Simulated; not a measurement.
Input (CCSD(T)/aug-cc-pVDZ):

Input:
```yaml
crystal:
  periodic: [false, false, false]
  atoms:
    - {symbol: O, position_ang: [-1.05297413, -0.43952894, -0.11430900]}
    - {symbol: C, position_ang: [-0.11857439, 0.41430461, -0.04480592]}
    - {symbol: O, position_ang: [1.11882114, 0.20945632, 0.13919073]}
    - {symbol: H, position_ang: [-0.82585003, -1.38653763, -0.01792145]}
    - {symbol: H, position_ang: [-0.41632733, 1.45466772, -0.15731837]}
    - {symbol: H, position_ang: [1.42684761, -0.71337678, 0.24502150]}
basis:
  gaussian:
    orbitals: aug-cc-pVDZ
total_charge: 1
magnetization: {spin_polarized: false}
correlation: {method: ccsd_t, electrons: outside_noble_gas}
output: {forces: true}
```

End of the output:

```
mean field evaluation 1: about -5140.5410 eV, gradient 5.4e1 eV
mean field evaluation 2: about -5140.5422 eV, gradient 5.4e1 eV
mean field evaluation 4: about -5145.4500 eV, gradient 3.1e0 eV
mean field evaluation 8: about -5145.4817 eV, gradient 1.0e-4 eV
mean field evaluation 16: about -5145.4804 eV, gradient 1.7e-1 eV
mean field -5145.48168815 eV, -189.0929643068 hartree, gradient 9.7e-7 eV, S^2 0.000000; 0 other end points of the search recorded, 0 dependent functions left out
3 core orbitals not correlated
reference -5145.48168815 eV, -189.0929643068 hartree; 9, 9 occupied and 84, 84 virtual orbitals, 927 factors
densities: 0.52 GiB planned
second order -13.98928290 eV of doubles, -0.00000000 eV of singles
coupled cluster: 0.36 GiB planned
cycle   1  -13.98147115 eV  change    7.8e-3 eV  update   9.6e-2
cycle   2  -14.34882899 eV  change   -3.7e-1 eV  update   2.8e-2
cycle   3  -14.45182749 eV  change   -1.0e-1 eV  update   1.6e-2
cycle   4  -14.43999838 eV  change    1.2e-2 eV  update   3.9e-3
cycle   5  -14.43886810 eV  change    1.1e-3 eV  update   1.4e-3
cycle   6  -14.43927046 eV  change   -4.0e-4 eV  update   3.0e-4
cycle   7  -14.43898727 eV  change    2.8e-4 eV  update   8.4e-5
cycle   8  -14.43893857 eV  change    4.9e-5 eV  update   2.3e-5
cycle   9  -14.43894449 eV  change   -5.9e-6 eV  update   6.3e-6
perturbative correction -0.47097170 eV, -0.0173078909 hartree
the calculation of the forces begins
Total energy: -5160.39160435 eV, -189.6408936207 hartree
Atom 0 at    -1.052974    -0.439529    -0.114309 Å, force    -0.997069    -0.532992    -0.100198 eV/Å
Atom 1 at    -0.118574     0.414305    -0.044806 Å, force    -0.078462     0.274151    -0.029649 eV/Å
Atom 2 at     1.118821     0.209456     0.139191 Å, force     1.121009     0.099941     0.147031 eV/Å
Atom 3 at    -0.825850    -1.386538    -0.017921 Å, force     0.147970    -0.049697     0.023738 eV/Å
Atom 4 at    -0.416327     1.454668    -0.157318 Å, force    -0.094999     0.331931    -0.035897 eV/Å
Atom 5 at     1.426848    -0.713377     0.245022 Å, force    -0.098448    -0.123333    -0.005025 eV/Å
Dipole moment:     0.107700    -0.376308     0.040697 e Å
```
